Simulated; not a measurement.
Reactions of C₈H₈ (`CC#CC#CC1CC1`).

Calculated with an electronic-structure code (gas phase, PBE0-D4/def2-TZVP geometries, no zero-point term in ΔE). CCSD(T)/CBS adds triple-zeta CCSD(T) − MP2 to the extrapolated MP2 energy (def2 sets, frozen cores). This one scheme is used for every species, atoms too. Functionals use def2-TZVPP. B3LYP here is the variant with VWN-RPA as its local correlation; programs differ in this. No spin–orbit coupling; open shells (•) take unrestricted orbitals. Spin–orbit coupling would lower the free atoms: a little for C. One conformer a species, not always the lowest.

```json
{"reaction": "`CC#CC#CC1CC1` + CH₄ → `CC#CC#CC` + `C1CC1`", "MP2/CBS(def2) (kcal/mol)": "5.4", "r2SCAN-D4 (kcal/mol)": "4.8", "B3LYP-D4 (kcal/mol)": "4.5", "ωB97X-V (kcal/mol)": "3.4"}
{"reaction": "`CC#CC#CC1CC1` → 8 C• + 8 H•", "MP2/CBS(def2) (kcal/mol)": "1777.6", "r2SCAN-D4 (kcal/mol)": "1747.5", "B3LYP-D4 (kcal/mol)": "1738.5", "ωB97X-V (kcal/mol)": "1732.0"}
{"reaction": "`CC#CC#CC1CC1` + `OC=S` → `CC#COC=S` + `C#CC1CC1`", "MP2/CBS(def2) (kcal/mol)": "32.9", "r2SCAN-D4 (kcal/mol)": "33.3", "B3LYP-D4 (kcal/mol)": "31.0", "ωB97X-V (kcal/mol)": "27.5"}
{"reaction": "`CC#CC#CC1CC1` → `C=Cc1ccccc1`", "MP2/CBS(def2) (kcal/mol)": "-79.1", "r2SCAN-D4 (kcal/mol)": "-81.2", "B3LYP-D4 (kcal/mol)": "-82.3", "ωB97X-V (kcal/mol)": "-80.7"}
{"reaction": "`CC#CC#CC1CC1` + H₂O → `OC1CC1` + `C#CC#CC`", "MP2/CBS(def2) (kcal/mol)": "21.5", "r2SCAN-D4 (kcal/mol)": "18.0", "B3LYP-D4 (kcal/mol)": "17.4", "ωB97X-V (kcal/mol)": "15.9"}
{"reaction": "`CC#CC#CC1CC1` + H₂ → `C#CC#CC` + `C1CC1`", "MP2/CBS(def2) (kcal/mol)": "-3.9", "r2SCAN-D4 (kcal/mol)": "-4.4", "B3LYP-D4 (kcal/mol)": "-5.5", "ωB97X-V (kcal/mol)": "-6.7"}
{"reaction": "`CC#CC#CC1CC1` → `c1ccc2c(c1)CC2`", "MP2/CBS(def2) (kcal/mol)": "-69.4", "r2SCAN-D4 (kcal/mol)": "-69.6", "B3LYP-D4 (kcal/mol)": "-68.0", "ωB97X-V (kcal/mol)": "-72.7"}
{"reaction": "`CC#CC#CC1CC1` → `C12C3C4C1C1C2C3C41`", "MP2/CBS(def2) (kcal/mol)": "32.4", "r2SCAN-D4 (kcal/mol)": "37.6", "B3LYP-D4 (kcal/mol)": "44.0", "ωB97X-V (kcal/mol)": "17.7"}
{"reaction": "`CC#CC#CC1CC1` + H–F → `FC1CC1` + `C#CC#CC`", "MP2/CBS(def2) (kcal/mol)": "23.5", "r2SCAN-D4 (kcal/mol)": "17.2", "B3LYP-D4 (kcal/mol)": "16.8", "ωB97X-V (kcal/mol)": "15.4"}
{"reaction": "`CC#CC#CC1CC1` + H₂ → `C#CC1CC1` + `C#CC`", "MP2/CBS(def2) (kcal/mol)": "1.2", "r2SCAN-D4 (kcal/mol)": "3.8", "B3LYP-D4 (kcal/mol)": "1.5", "ωB97X-V (kcal/mol)": "-3.2"}
```

Question: Give the CCSD(T)/CBS values in the same order. (Estimate.)

Answer: the program gave: 4.2, 1728.7, 29.7, -80.6, 18.4, -6.5, -68.8, 29.8, 19.2, -2.7 kcal/mol.

Largest T1 diagnostic: 0.018, for `OC=S`.

Wall times of runs on species here (2 to 16 atoms): PBE0-D4/def2-TZVPP single point (17 runs), 0.05 to 4.6 s each on 2 to 4 threads, plus one NVIDIA H100 GPU for 4 of the runs; r2SCAN-D4/def2-TZVPP single point (17 runs), 0.2 to 4.7 s each on 2 to 4 threads, plus one NVIDIA H100 GPU for 4 of the runs; PBE0-D4/def2-TZVP relaxation (17 runs), 0.15 to 35 s each on 2 to 4 threads, plus one NVIDIA H100 GPU for 4 of the runs; PBE0-D4/def2-TZVP vibrational analysis (16 runs), 0.15 s to 4.2 min each on 2 to 4 threads, plus one NVIDIA H100 GPU for 4 of the runs. They ran on various AMD EPYC, Arm Neoverse and Intel Xeon processors (where recorded). Some hosts and some GPUs were shared, and the program was a development build.
